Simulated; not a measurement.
A run for the program: R-CCSD(T)/aug-cc-pV(T+d)Z on SiH4 (SMILES [SiH4]). Files ending in .json are basis or fitting sets from the Basis Set Exchange.

Input:
```yaml
crystal:
  periodic: [false, false, false]
  atoms:
    - {symbol: Si, position_ang: [0.01753434, -0.16762224, -0.10150452]}
    - {symbol: H, position_ang: [1.06879216, 0.87345654, -0.08739598]}
    - {symbol: H, position_ang: [-1.07625700, 0.22539958, 0.81558087]}
    - {symbol: H, position_ang: [0.58978556, -1.45799786, 0.34195421]}
    - {symbol: H, position_ang: [-0.52126322, -0.30918478, -1.47336801]}
basis:
  gaussian:
    orbitals: aug-cc-pV_T+d_Z.json
magnetization: {spin_polarized: false}
correlation: {method: ccsd_t, electrons: outside_noble_gas}
scf: {lower_state_search: off}
```

The head of its log:

```
WARN dft: RAYON_NUM_THREADS=1 ignored (pool sized by the plan → 1); use --threads N
Functional definition: HF
these checks for a lower state are left out or cut short: stability, starts, cluster_reference, orbital_swaps, neighbouring_geometries, increment
integrals: 0.33 GiB planned
814 factors; integrals over basis functions are off by at most 1.5e-3 eV
mean field: 0.26 GiB planned
mean field evaluation 1: about -7925.0110 eV, gradient 1.0e1 eV
mean field evaluation 2: about -7925.0112 eV, gradient 1.0e1 eV
mean field evaluation 4: about -7925.6910 eV, gradient 3.8e-1 eV
mean field evaluation 8: about -7925.6920 eV, gradient 4.0e-5 eV
mean field -7925.69196052 eV, -291.2638073220 hartree, gradient 2.4e-6 eV, S^2 0.000000; 0 other end points of the search recorded, 0 dependent functions left out
5 core orbitals not correlated
reference -7925.69196052 eV, -291.2638073220 hartree; 4, 4 occupied and 138, 138 virtual orbitals, 814 factors
```

Question: Predict the final total energy.

Answer: -291.4428 hartree (reference determinant -291.2638, T1 diagnostic 0.011).
